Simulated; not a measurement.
Reactions of furan.

Isolated molecules relaxed with PBE0-D4/def2-TZVP; ΔE leaves out vibrations. CBS: MP2 limit from def2 TZ/QZ plus the TZ coupled-cluster correction, frozen cores. This one scheme is used for every species, atoms too. No spin–orbit coupling; open shells (•) take unrestricted orbitals. Spin–orbit coupling would lower the free atoms: a little for C, O. One conformer a species, not always the lowest.

| reaction | CCSD(T)/CBS(def2) (eV) |
| --- | --- |
| furan → 4 C• + 4 H• + O• | 42.99 |
| furan → `C=C1C=C1O` | 2.58 |
| furan → `C#CC(=C)O` | 1.64 |
| furan → `C#COC=C` | ? |

Task: Fill in the missing values. (Estimate.)

Result: the program gave: furan → `C#COC=C`: +2.56 eV.

Largest T1 diagnostic: 0.013, for `C#COC=C`.

Wall-clock times of runs on species here: PBE0-D4/def2-TZVP vibrational analysis (3 runs), 60 s to 4.6 min each. They ran on 2 to 4 threads of Arm Neoverse V2 or Intel Xeon Platinum 8488C (where recorded). Some shared hosts; development build.
